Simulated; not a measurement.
Atom: bismuth atom, Bi, charge 0, multiplicity 4.

Quantity: electron affinity (to the triplet state of charge -1; a negative value means that the extra electron is unbound and the number depends on the basis; each state is the SCF solution reached for its spin), in eV. Cores are frozen in the correlated levels unless marked. Open shells are spin-unrestricted. Spin-orbit coupling is left out. The frozen core is the preceding noble-gas configuration, with the filled d and f shells of earlier blocks. Past Kr the def2 sets carry scalar-relativistic core potentials. Anions need diffuse functions: def2-D sets add few. CBS marks a two-point X^-3 extrapolation of the correlation energy; Hartree-Fock from the larger set.

| level | program | electron affinity (eV) |
|---|---|---|
| B3LYP/def2-TZVPD | unnamed code | 0.87 |
| PBE0/def2-TZVPD | unnamed code | 0.68 |
| wB97X-V/def2-TZVPD | unnamed code | 0.78 |
| wB97X/def2-TZVPD | unnamed code | 1.02 |
| MP2/def2-SVPD | unnamed code | -0.20 |
| SCS-MP2/def2-SVPD | unnamed code | -0.18 |
| CCSD/def2-SVPD | unnamed code | -0.13 |
| CCSD/CBS(def2-TZVPPD,def2-QZVPPD) | unnamed code | 0.63 |
| CCSD(T)/def2-SVPD | unnamed code | -0.11 |

The program is an electronic-structure code.
